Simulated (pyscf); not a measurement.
Concerted fragmentation: F–N•–F + H₃Si–SiH₃ → F–SiH₃ + :N–F [triplet] + SiH₃•

Gas phase, doublet surface, charge 0. Bonds broken: F1–N2, Si4–Si5. Bonds formed: F1–Si4. Optimised with ωB97X-D3(BJ)/def2-SVP in PySCF.

Transition state (Å):

```xyz
11

F     -0.2834    -0.5711     0.5133
N      0.4167    -1.7641     1.7484
F     -0.4617    -1.6201     2.6812
Si    -0.2932     0.5123    -1.4442
Si    -1.9795     0.8126     0.2753
H     -0.8154     1.4672    -2.4806
H      1.0636     0.9837    -1.0657
H     -0.2791    -0.8365    -2.0664
H     -1.4862     1.4451     1.5262
H     -2.8325    -0.3778     0.5271
H     -2.8550     1.8305    -0.4026
```

One imaginary mode, 805i cm⁻¹; descent along it reached the two sides named.

```
bond     change  reactant side (Å)  saddle  product side
-------  ------  -----------------  ------  ------------
F1–N2    breaks              1.338   1.854           2.9
Si4–Si5  breaks              2.345   2.427           4.1
F1–Si4    forms                3.2   2.237         1.636
```

Electronic energies relative to the separated reactants (kcal/mol):

```tsv
level	barrier	reaction energy	reverse barrier
ωB97X-D3(BJ)/def2-TZVP	43.0	+1.9	41.0
PBE/def2-TZVP	27.1	+5.0	22.1
r²SCAN/def2-TZVP	28.7	-4.5	33.2
B3LYP-D3(BJ)/def2-TZVP	32.6	-4.8	37.4
PBE0-D3(BJ)/def2-TZVP	36.4	-0.5	36.8
M06-2X/def2-TZVP	40.8	-10.3	51.1
ωB97M-D3(BJ)/def2-TZVP	40.5	-4.0	44.5
HF/def2-TZVP	39.8	-45.4	85.3
```

With ωB97M-D3(BJ)/def2-TZVP energies and thermal terms (ideal gas, 1 atm, RRHO with modes under 100 cm⁻¹ raised to 100, one conformer, R ln 2 for chiral ones without a mode under 150 cm⁻¹), in kcal/mol:

| T (K) | ΔH‡ | ΔG‡ | ΔH | ΔG |
|---|---|---|---|---|
| 298 | 40.5 | 49.7 | -5.5 | -15.9 |
| 600 | 41.4 | 58.7 | -6.0 | -26.3 |
| 900 | 42.1 | 67.2 | -6.8 | -36.2 |
| 1200 | 42.7 | 75.5 | -7.6 | -45.9 |

At the saddle there is also a short F–Si contact that neither side keeps. One saddle was located; it need not be the lowest between these sides. An unrestricted DFT solution here is markedly spin-contaminated.
